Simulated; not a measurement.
Input:

Input:
```yaml
crystal:
  periodic: [false, false, false]
  atoms:
    - {symbol: C, position_ang: [-0.01183665, 0.99144419, 0.16305088]}
    - {symbol: C, position_ang: [1.48020722, 0.71088388, 0.05518583]}
    - {symbol: Cl, position_ang: [-0.83320109, -0.80067899, -0.03691672]}
    - {symbol: H, position_ang: [-0.32290259, 1.38674071, -0.81937582]}
    - {symbol: H, position_ang: [1.98476567, 1.68889719, 0.00569105]}
    - {symbol: H, position_ang: [1.86225212, 0.20273138, 0.94920951]}
    - {symbol: H, position_ang: [1.83008002, 0.11920500, -0.81736090]}
basis:
  gaussian:
    orbitals: def2-TZVPD
hamiltonian:
  xc: {name: B3LYP}
total_charge: -1
output: {forces: true}
```

Problem. Predict the final energy.

Solution. -538.84430 Eh (B3LYP/def2-TZVPD). The basis has 156 functions.
